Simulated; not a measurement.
HCSi⁺, triplet in cc-pVDZ: errors against UCCSDTQ

Geometry: that of the HCSi, quartet, kept fixed.

```xyz
3

Si    0.0000    0.0326    0.6172
C     0.0000   -0.1270   -1.2686
H     0.0000    0.6065   -2.0825
```

Basis cc-pVDZ. Correlated methods freeze the noble-gas cores, which leaves 8 electrons in 31 orbitals. Prefix R: restricted or restricted open-shell reference; prefix U: unrestricted. Active spaces: valence = (8e, 9o) chosen from the atoms' valence shells.

Full CI isn't at hand for all of this; UCCSDTQ serves as the reference, and is uncertain by about the last step of the cluster series. The frozen core follows each run's orbitals, which can shift R against U totals by a few meV.

Unrestricted rows (U) aren't spin-pure: their determinants' ⟨S²⟩ exceeds S(S+1) by up to 0.15, so they mix in states of higher spin. For open shells CISD is restricted-active-space CI with the open shells as a complete middle space.

- UHF ⟨S²⟩: 2.145
- T1 diagnostic (RCCSD): 0.0481
- largest doubles amplitude (RCCSD): 0.072
- T1 diagnostic (UCCSD): 0.0452

```json
{"level": "RHF", "E − E(UCCSDTQ) (kcal/mol)": "117.97", "share of correlation (%)": "0.00", "wall time": "–"}
{"level": "UHF", "E − E(UCCSDTQ) (kcal/mol)": "112.52", "share of correlation (%)": "4.62", "wall time": "–"}
{"level": "RMP2", "E − E(UCCSDTQ) (kcal/mol)": "27.53", "share of correlation (%)": "76.66", "wall time": "–"}
{"level": "UMP2", "E − E(UCCSDTQ) (kcal/mol)": "28.28", "share of correlation (%)": "76.03", "wall time": "–"}
{"level": "CISD", "E − E(UCCSDTQ) (kcal/mol)": "12.11", "share of correlation (%)": "89.74", "wall time": "0.85 s"}
{"level": "RCCSD", "E − E(UCCSDTQ) (kcal/mol)": "4.92", "share of correlation (%)": "95.83", "wall time": "–"}
{"level": "UCCSD", "E − E(UCCSDTQ) (kcal/mol)": "4.84", "share of correlation (%)": "95.90", "wall time": "–"}
{"level": "RCCSD(T)", "E − E(UCCSDTQ) (kcal/mol)": "1.28", "share of correlation (%)": "98.91", "wall time": "2.4 s"}
{"level": "UCCSD(T)", "E − E(UCCSDTQ) (kcal/mol)": "1.30", "share of correlation (%)": "98.90", "wall time": "2.2 s"}
{"level": "BCCD(T)", "E − E(UCCSDTQ) (kcal/mol)": "1.27", "share of correlation (%)": "98.93", "wall time": "1.5 s"}
{"level": "RCCSDT", "E − E(UCCSDTQ) (kcal/mol)": "0.29", "share of correlation (%)": "99.76", "wall time": "–"}
{"level": "UCCSDT", "E − E(UCCSDTQ) (kcal/mol)": "0.27", "share of correlation (%)": "99.77", "wall time": "–"}
{"level": "RCCSDT(Q)", "E − E(UCCSDTQ) (kcal/mol)": "0.03", "share of correlation (%)": "99.97", "wall time": "9 s"}
{"level": "UCCSDT(Q)", "E − E(UCCSDTQ) (kcal/mol)": "-0.01", "share of correlation (%)": "100.01", "wall time": "8 s"}
{"level": "RCCSDTQ", "E − E(UCCSDTQ) (kcal/mol)": "0.01", "share of correlation (%)": "99.99", "wall time": "30 s (H100)"}
{"level": "CASSCF (valence space)", "E − E(UCCSDTQ) (kcal/mol)": "65.18", "share of correlation (%)": "44.75", "wall time": "–"}
{"level": "NEVPT2 (valence space)", "E − E(UCCSDTQ) (kcal/mol)": "15.13", "share of correlation (%)": "87.18", "wall time": "2.4 s"}
{"level": "MRCISD (valence space)", "E − E(UCCSDTQ) (kcal/mol)": "3.45", "share of correlation (%)": "97.07", "wall time": "–"}
{"level": "MRCISD+Q (valence space)", "E − E(UCCSDTQ) (kcal/mol)": "0.25", "share of correlation (%)": "99.79", "wall time": "3.8 s"}
```

The correlation energy at UCCSDTQ, counted from RHF, is -5.116 eV. That run took 24 s on 2 threads of AMD EPYC 7R13 with a shared H100 80 GB, shared host.

Times hold each run's SCF and search for its determinant on a shared host, so for small cases they say little of a method's own cost; rows without a card ran on 1 thread of AMD EPYC 7R13.

Natural occupations of CASSCF (valence space) about the gap: 1.976 1.970 1.904 0.996 0.988 0.067 0.047 0.030 0.022; effectively unpaired electrons, Σ n²(2−n)², 2.07.
